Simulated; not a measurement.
Input file:

```yaml
crystal:
  periodic: [false, false, false]
  atoms:
    - {symbol: Co, position_ang: [0.000000, 0.000000, 0.000000]}
    - {symbol: N, position_ang: [0.000000, 0.000000, 1.662400]}
basis:
  gaussian: {orbitals: def2-SVP}
magnetization: {spin_polarized: true, initial_magnetization: 4}
hamiltonian: {xc: {name: PBE}}
output: {orbitals: {seedname: orbitals}}
```

```sh
$ dft run in.yaml --threads 1 --pin off --events-out ev --progress --plain --max-ram 2393MiB
```

The program prints:

```
558 factors; their error is unknown
mean field evaluation 1: about -39088.6190 eV, gradient 4.7e1 eV
mean field evaluation 2: about -38947.5881 eV, gradient 1.3e2 eV
mean field evaluation 4: about -39098.0293 eV, gradient 1.4e1 eV
mean field evaluation 8: about -39099.1750 eV, gradient 8.4e-1 eV
mean field evaluation 16: about -39099.1561 eV, gradient 2.0e-3 eV
mean field evaluation 32: about -39099.1575 eV, gradient 2.0e-3 eV
mean field evaluation 64: about -39098.3643 eV, gradient 2.2e0 eV
mean field -39099.15612446 eV, -1436.8674852139 hartree, gradient 4.1e-5 eV, S^2 6.010681; 8 other end points of the search recorded, 0 dependent functions left out
reference -39099.15617101 eV, -1436.8674869248 hartree; 19, 15 occupied and 26, 30 virtual orbitals, 558 factors
Total energy: -39099.15617101 eV, -1436.8674869248 hartree
```

Ran on 1 thread of Intel Xeon 6975P-C, shared host: 4 s wall, 0.12 GiB peak host memory.
